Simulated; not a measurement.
`N#CC(F)F` + `CCF` → `CC(F)C(F)F` + `C#N`  (formal exchange of groups at a C–C bond)

Gas-phase electronic energies from the program, PBE0-D4/def2-TZVP geometries. CCSD(T)/CBS is the MP2 limit (def2-TZVPP, def2-QZVPP) plus CCSD(T) − MP2 in def2-TZVPP, frozen cores. This one scheme is used for every species. DFT in def2-TZVPP. One conformer a species, not always the lowest.

CCSD(T)/CBS gives -36.9 kJ/mol.

(1) Another level gave -32.2 kJ/mol. Which?
A. BLYP/def2-TZVPP
B. B2PLYP/def2-TZVPP
C. revPBE-D4/def2-TZVPP
D. BHLYP-D4/def2-TZVPP

(2) What do rigid-rotor, harmonic-oscillator terms from PBE0-D4/def2-TZVP frequencies (298.15 K, 1 bar) make of the CCSD(T)/CBS value? (Estimate.)

Largest T1 diagnostic among the species: 0.014.

Results:

(1) D. BHLYP-D4 -32.2, B2PLYP -27.7, BLYP -18.1, revPBE-D4 -23.3 kJ/mol.

(2) The program gave: ΔZPE = -2.9 kJ/mol, ΔH = -38.7 kJ/mol, ΔS = -25 J/(mol·K), ΔG = -31.2 kJ/mol.

Leaving LDA and LC-ωPBE aside and taking each functional with its dispersion term where it has one, the values, not all of them listed here, spread over 11.9 kJ/mol, from ωB97M-V to PBE-D4. LDA lies −10.8 kJ/mol from PBE without D4. From PBE to PBE0 (25 % exact exchange), in def2-TZVPP and without D4, ΔE moves by −4.4 kJ/mol.

CCSD(T)/CBS has its own doubt, a few kJ/mol and more with outer-core shells, so smaller differences from it don't rank the levels.

Wall times of runs on species here (3 to 11 atoms): LC-wPBE/def2-TZVPP single point, 0.8 s on 4 threads; PBE0-D4/def2-TZVP vibrational analysis (4 runs), 3.6 s to 3.2 min each on 2 to 4 threads. They ran on Arm Neoverse V1 or Intel Xeon Platinum 8488C (where recorded). Some hosts were shared, and the program was a development build.
